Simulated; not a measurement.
**CH3Cl3O: geometry optimisation**

Aim: relax CH3Cl3O at this level.

The runs use an electronic-structure code; RKS PBE0-D4/def2-SVPD.

2 further runs of the same task are left out: 2 set aside as unsound or not needed.

### 1 Starting geometry

8 atoms, charge 0, spin multiplicity 1.

Atoms are counted from 1 here; the program's logs count them from 0.

Bond lengths: O1–H2 0.972 Å, O1–H3 0.971 Å, Cl4–C5 1.785 Å, C5–Cl6 1.790 Å, C5–Cl7 1.785 Å, C5–H8 1.104 Å. Angles: H2–O1–H3 105.5°, Cl4–C5–Cl6 111.0°, Cl4–C5–Cl7 111.2°, Cl4–C5–H8 108.3°, Cl6–C5–Cl7 111.0°, Cl6–C5–H8 107.0°, Cl7–C5–H8 108.3°.

Coordinates:

```mol
CH3Cl3O
  3D, bonds by distance, orders not assigned

  8  6  0  0  0  0  0  0  0  0999 V2000
   -0.1238   -0.0516   -1.8666 O   0  0
    0.1915    0.7848   -2.2479 H   0  0
   -0.3868   -0.5988   -2.6247 H   0  0
   -1.5342   -0.2353    2.0490 Cl  0  0
    0.0482   -0.0513    1.2438 C   0  0
    0.6612    1.6227    1.4095 Cl  0  0
    1.2319   -1.2303    1.8722 Cl  0  0
   -0.0883   -0.2401    0.1647 H   0  0
  1  2  8  0
  1  3  8  0
  4  5  8  0
  5  6  8  0
  5  7  8  0
  5  8  8  0
M  END
```

### 2 Relaxation

Input file input.yaml:

```yaml
crystal:
  periodic: [false, false, false]
  atoms:
    - { symbol: O, position_ang: [-0.123794, -0.05163, -1.866627] }
    - { symbol: H, position_ang: [0.191516, 0.784827, -2.247869] }
    - { symbol: H, position_ang: [-0.386778, -0.598816, -2.624716] }
    - { symbol: Cl, position_ang: [-1.534168, -0.235257, 2.048966] }
    - { symbol: C, position_ang: [0.048221, -0.051332, 1.243804] }
    - { symbol: Cl, position_ang: [0.661216, 1.622682, 1.40954] }
    - { symbol: Cl, position_ang: [1.231944, -1.230275, 1.872195] }
    - { symbol: H, position_ang: [-0.088256, -0.240098, 0.164707] }
basis:
  gaussian: { orbitals: def2-SVPD }
hamiltonian:
  xc: pbe0
  dispersion: d4
output:
  forces: true
relax:
  f_tol: 0.003
  max_steps: 120
```

Command:

```sh
$ dft run input.yaml --threads 1 --pin off --max-ram 2560MiB --backend cpu --events-out ev --progress --plain --runs-dir out
```

The program printed:

```text
Warning: RAYON_NUM_THREADS=1 ignored (pool sized by the plan → 1); use --threads N
The last accepted step is kept in <dir> (removed where the run ends without a failure and the disk answers)
Engine: dft, x86_64-unknown-linux-gnu
Functional definition: PBE0
  parameter a = 0.25
  parameter kappa = 0.804
  parameter beta = 0.06672455060314922
  exchange = (1 - a)*pbe_x(kappa = kappa, mu = beta*pi^2/3) + a*exact_x
  correlation = pbe_c(beta = beta)
1502 factors; integrals over basis functions are off by at most 2.9e-4 eV
mean field evaluation 1: about -40667.8895 eV, gradient 4.6e1 eV
mean field evaluation 2: about -40662.1807 eV, gradient 7.2e1 eV
mean field evaluation 4: about -40671.6328 eV, gradient 9.5e-1 eV
mean field evaluation 8: about -40671.6574 eV, gradient 2.9e-2 eV
mean field -40671.65736281 eV, -1494.6558398439 hartree, gradient 5.0e-5 eV, S^2 0.000000; 0 other end points of the search recorded, 0 dependent functions left out
the calculation of the forces begins
reference -40671.65740472 eV, -1494.6558413839 hartree; 34, 34 occupied and 114, 114 virtual orbitals, 1502 factors
relax step   1: F+E_penalty+E_count = -40671.82225677 eV  Δ(F+E_penalty+E_count) = +0.000e0 eV  max|allowed force component| = 6.608e-1 eV/Å  Δτ_max = 0.0000 Å  (24 SCF iters, accepted)
these checks for a lower state are left out or cut short: starts, cluster_reference, orbital_swaps, neighbouring_geometries, increment
1502 factors; integrals over basis functions are off by at most 2.7e-4 eV
mean field evaluation 16: about -40671.6514 eV, gradient 7.2e-3 eV
mean field -40671.67448033 eV, -1494.6564689009 hartree, gradient 1.7e-5 eV, S^2 0.000000; 0 other end points of the search recorded, 0 dependent functions left out
the calculation of the forces begins
reference -40671.67452215 eV, -1494.6564704379 hartree; 34, 34 occupied and 114, 114 virtual orbitals, 1502 factors
relax step   2: F+E_penalty+E_count = -40671.84011771 eV  Δ(F+E_penalty+E_count) = -1.786e-2 eV  max|allowed force component| = 2.057e-1 eV/Å  Δτ_max = 0.0149 Å  (30 SCF iters, accepted)
these checks for a lower state are left out or cut short: starts, cluster_reference, orbital_swaps, neighbouring_geometries, increment
1502 factors; integrals over basis functions are off by at most 2.7e-4 eV
mean field -40671.67800115 eV, -1494.6565982888 hartree, gradient 1.6e-5 eV, S^2 0.000000; 0 other end points of the search recorded, 0 dependent functions left out
the calculation of the forces begins
reference -40671.67804292 eV, -1494.6565998238 hartree; 34, 34 occupied and 114, 114 virtual orbitals, 1502 factors
relax step   3: F+E_penalty+E_count = -40671.84384312 eV  Δ(F+E_penalty+E_count) = -3.725e-3 eV  max|allowed force component| = 4.099e-2 eV/Å  Δτ_max = 0.0119 Å  (30 SCF iters, accepted)
these checks for a lower state are left out or cut short: starts, cluster_reference, orbital_swaps, neighbouring_geometries, increment
1502 factors; integrals over basis functions are off by at most 2.7e-4 eV
mean field evaluation 32: about -40671.6781 eV, gradient 2.9e-5 eV
mean field -40671.67807852 eV, -1494.6566011319 hartree, gradient 1.6e-5 eV, S^2 0.000000; 0 other end points of the search recorded, 0 dependent functions left out
the calculation of the forces begins
reference -40671.67812028 eV, -1494.6566026668 hartree; 34, 34 occupied and 114, 114 virtual orbitals, 1502 factors
relax step   4: F+E_penalty+E_count = -40671.84394921 eV  Δ(F+E_penalty+E_count) = -1.061e-4 eV  max|allowed force component| = 2.228e-2 eV/Å  Δτ_max = 0.0069 Å  (31 SCF iters, accepted)
these checks for a lower state are left out or cut short: starts, cluster_reference, orbital_swaps, neighbouring_geometries, increment
1502 factors; integrals over basis functions are off by at most 2.7e-4 eV
mean field -40671.67813885 eV, -1494.6566033492 hartree, gradient 1.6e-5 eV, S^2 0.000000; 0 other end points of the search recorded, 0 dependent functions left out
the calculation of the forces begins
reference -40671.67818061 eV, -1494.6566048840 hartree; 34, 34 occupied and 114, 114 virtual orbitals, 1502 factors
relax step   5: F+E_penalty+E_count = -40671.84397353 eV  Δ(F+E_penalty+E_count) = -2.432e-5 eV  max|allowed force component| = 2.043e-2 eV/Å  Δτ_max = 0.0055 Å  (31 SCF iters, accepted)
these checks for a lower state are left out or cut short: starts, cluster_reference, orbital_swaps, neighbouring_geometries, increment
1502 factors; integrals over basis functions are off by at most 2.7e-4 eV
mean field -40671.67826138 eV, -1494.6566078522 hartree, gradient 1.6e-5 eV, S^2 0.000000; 0 other end points of the search recorded, 0 dependent functions left out
the calculation of the forces begins
reference -40671.67830314 eV, -1494.6566093866 hartree; 34, 34 occupied and 114, 114 virtual orbitals, 1502 factors
relax step   6: F+E_penalty+E_count = -40671.84400794 eV  Δ(F+E_penalty+E_count) = -3.441e-5 eV  max|allowed force component| = 1.214e-2 eV/Å  Δτ_max = 0.0117 Å  (30 SCF iters, accepted)
these checks for a lower state are left out or cut short: starts, cluster_reference, orbital_swaps, neighbouring_geometries, increment
1502 factors; integrals over basis functions are off by at most 2.7e-4 eV
mean field -40671.67836296 eV, -1494.6566115851 hartree, gradient 1.6e-5 eV, S^2 0.000000; 0 other end points of the search recorded, 0 dependent functions left out
the calculation of the forces begins
reference -40671.67840471 eV, -1494.6566131192 hartree; 34, 34 occupied and 114, 114 virtual orbitals, 1502 factors
relax step   7: F+E_penalty+E_count = -40671.84403255 eV  Δ(F+E_penalty+E_count) = -2.461e-5 eV  max|allowed force component| = 1.213e-2 eV/Å  Δτ_max = 0.0129 Å  (29 SCF iters, accepted)
these checks for a lower state are left out or cut short: starts, cluster_reference, orbital_swaps, neighbouring_geometries, increment
1502 factors; integrals over basis functions are off by at most 2.7e-4 eV
mean field -40671.67851395 eV, -1494.6566171338 hartree, gradient 1.6e-5 eV, S^2 0.000000; 0 other end points of the search recorded, 0 dependent functions left out
the calculation of the forces begins
reference -40671.67855568 eV, -1494.6566186672 hartree; 34, 34 occupied and 114, 114 virtual orbitals, 1502 factors
relax step   8: F+E_penalty+E_count = -40671.84405952 eV  Δ(F+E_penalty+E_count) = -2.698e-5 eV  max|allowed force component| = 1.308e-2 eV/Å  Δτ_max = 0.0203 Å  (30 SCF iters, accepted)
these checks for a lower state are left out or cut short: starts, cluster_reference, orbital_swaps, neighbouring_geometries, increment
1502 factors; integrals over basis functions are off by at most 2.7e-4 eV
mean field evaluation 64: about -40671.6543 eV, gradient 1.1e0 eV
mean field -40671.67859902 eV, -1494.6566202600 hartree, gradient 1.6e-5 eV, S^2 0.000000; 0 other end points of the search recorded, 0 dependent functions left out
the calculation of the forces begins
reference -40671.67864073 eV, -1494.6566217929 hartree; 34, 34 occupied and 114, 114 virtual orbitals, 1502 factors
relax step   9: F+E_penalty+E_count = -40671.84407196 eV  Δ(F+E_penalty+E_count) = -1.243e-5 eV  max|allowed force component| = 1.393e-2 eV/Å  Δτ_max = 0.0121 Å  (30 SCF iters, accepted)
these checks for a lower state are left out or cut short: starts, cluster_reference, orbital_swaps, neighbouring_geometries, increment
1502 factors; integrals over basis functions are off by at most 2.7e-4 eV
mean field -40671.67864524 eV, -1494.6566219585 hartree, gradient 1.6e-5 eV, S^2 0.000000; 0 other end points of the search recorded, 0 dependent functions left out
the calculation of the forces begins
reference -40671.67868694 eV, -1494.6566234913 hartree; 34, 34 occupied and 114, 114 virtual orbitals, 1502 factors
relax step  10: F+E_penalty+E_count = -40671.84407869 eV  Δ(F+E_penalty+E_count) = -6.738e-6 eV  max|allowed force component| = 5.306e-3 eV/Å  Δτ_max = 0.0061 Å  (31 SCF iters, accepted)
these checks for a lower state are left out or cut short: starts, cluster_reference, orbital_swaps, neighbouring_geometries, increment
1502 factors; integrals over basis functions are off by at most 2.7e-4 eV
mean field -40671.67866942 eV, -1494.6566228472 hartree, gradient 1.0e-5 eV, S^2 0.000000; 0 other end points of the search recorded, 0 dependent functions left out
the calculation of the forces begins
reference -40671.67871112 eV, -1494.6566243798 hartree; 34, 34 occupied and 114, 114 virtual orbitals, 1502 factors
relax step  11: F+E_penalty+E_count = -40671.84408068 eV  Δ(F+E_penalty+E_count) = -1.982e-6 eV  max|allowed force component| = 2.353e-3 eV/Å  Δτ_max = 0.0045 Å  (25 SCF iters, accepted)
these checks for a lower state are left out or cut short: starts, cluster_reference, orbital_swaps, neighbouring_geometries, increment
1502 factors; integrals over basis functions are off by at most 2.7e-4 eV
mean field -40671.67869753 eV, -1494.6566238802 hartree, gradient 1.6e-5 eV, S^2 0.000000; 0 other end points of the search recorded, 0 dependent functions left out
the calculation of the forces begins
reference -40671.67873923 eV, -1494.6566254127 hartree; 34, 34 occupied and 114, 114 virtual orbitals, 1502 factors
relax step  12: F+E_penalty+E_count = -40671.84408100 eV  Δ(F+E_penalty+E_count) = -3.207e-7 eV  max|allowed force component| = 1.684e-3 eV/Å  Δτ_max = 0.0050 Å  (31 SCF iters, accepted)
1502 factors; integrals over basis functions are off by at most 2.7e-4 eV
mean field evaluation 96: about -40671.6543 eV, gradient 9.5e-1 eV
mean field -40671.67869753 eV, -1494.6566238802 hartree, gradient 1.6e-5 eV, S^2 0.000000; 1 other end points of the search recorded, 0 dependent functions left out
the calculation of the forces begins
reference -40671.67873923 eV, -1494.6566254127 hartree; 34, 34 occupied and 114, 114 virtual orbitals, 1502 factors
Total energy: -40671.84412270 eV, -1494.6627031431 hartree
Atom 0 at    -0.121460    -0.037451    -1.868751 Å, force     0.000729     0.000429    -0.000327 eV/Å
Atom 1 at     0.144638     0.773973    -2.308905 Å, force     0.000335     0.001180     0.000667 eV/Å
Atom 2 at    -0.375888    -0.646005    -2.566725 Å, force    -0.000852    -0.001684    -0.000344 eV/Å
Atom 3 at    -1.527599    -0.240076     1.996606 Å, force    -0.000731    -0.000220     0.000277 eV/Å
Atom 4 at     0.058078    -0.036259     1.244491 Å, force    -0.000112     0.000424    -0.000124 eV/Å
Atom 5 at     0.671566     1.605075     1.494269 Å, force     0.000336     0.000558     0.000035 eV/Å
Atom 6 at     1.205405    -1.238533     1.844304 Å, force     0.000875    -0.000795     0.000479 eV/Å
Atom 7 at    -0.054838    -0.180623     0.164710 Å, force    -0.000579     0.000108    -0.000663 eV/Å
Dipole moment:    -0.035072     0.021774    -0.773433 e Å
```

It took 95 s on 1 thread of Intel Xeon Platinum 8488C (Sapphire Rapids), shared host; peak memory 0.42 GiB.

Along the way:

| step | energy from step 1 (eV) | largest force component (eV/Å) |
| --- | --- | --- |
| 1 | 0.0000 | 0.6608 |
| 2 | -0.0179 | 0.2057 |
| 3 | -0.0216 | 0.0410 |
| 4 | -0.0217 | 0.0223 |
| 5 | -0.0217 | 0.0204 |
| 6 | -0.0218 | 0.0121 |
| 7 | -0.0218 | 0.0121 |
| 8 | -0.0218 | 0.0131 |
| 9 | -0.0218 | 0.0139 |
| 10 | -0.0218 | 0.0053 |
| 11 | -0.0218 | 0.0024 |
| 12 | -0.0218 | 0.0017 |

Close pairs (by a distance rule), those that changed most:

| bond | before (Å) | after (Å) | change (Å) |
| --- | --- | --- | --- |
| C5–Cl6 | 1.790 | 1.770 | -0.020 |
| Cl4–C5 | 1.785 | 1.767 | -0.018 |
| C5–Cl7 | 1.785 | 1.767 | -0.018 |
| O1–H2 | 0.972 | 0.961 | -0.011 |
| O1–H3 | 0.971 | 0.960 | -0.011 |
| C5–H8 | 1.104 | 1.095 | -0.009 |

### 3 What came out

| quantity | value |
| --- | --- |
| energy gained | 0.0218 eV |
| root mean square move | 0.060 Å |
| dipole moment | 3.72 D |

Bond lengths: O1–H2 0.961 Å, O1–H3 0.960 Å, Cl4–C5 1.767 Å, C5–Cl6 1.770 Å, C5–Cl7 1.767 Å, C5–H8 1.095 Å. Angles: H2–O1–H3 106.0°, Cl4–C5–Cl6 111.0°, Cl4–C5–Cl7 111.1°, Cl4–C5–H8 108.2°, Cl6–C5–Cl7 111.0°, Cl6–C5–H8 107.3°, Cl7–C5–H8 108.2°. No frequencies were computed here.
